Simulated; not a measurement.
Job for the program: U-PBE/cc-pV(T+d)Z on CH6Si (SMILES C[SiH3]), a point of a bond scan (R = 3.283 Å). Files ending in .json are basis or fitting sets from the Basis Set Exchange.

Input:
```yaml
crystal:
  periodic: [false, false, false]
  atoms:
    - {symbol: C, position_ang: [-1.23648686, -0.11630014, 0.01880170]}
    - {symbol: Si, position_ang: [2.03194593, 0.19111856, -0.03089725]}
    - {symbol: H, position_ang: [-1.68363263, 0.59555750, 0.71505463]}
    - {symbol: H, position_ang: [-1.52801724, -1.12125862, 0.32947400]}
    - {symbol: H, position_ang: [-1.65959714, 0.06752666, -0.97045772]}
    - {symbol: H, position_ang: [2.42160692, 1.55853558, -0.45371982]}
    - {symbol: H, position_ang: [2.63345318, -0.77864381, -0.97862817]}
    - {symbol: H, position_ang: [2.60073258, -0.05981155, 1.31593599]}
basis:
  gaussian:
    orbitals: cc-pV_T+d_Z.json
hamiltonian:
  xc: {name: PBE}
magnetization: {spin_polarized: true, initial_magnetization: 0}
```

Question: Give the final energy of this run.

Answer: -330.8824 hartree.

Question: How many basis functions does it have, and what does it roughly cost on one machine?

Answer: 153 functions; very roughly 6 core-seconds.
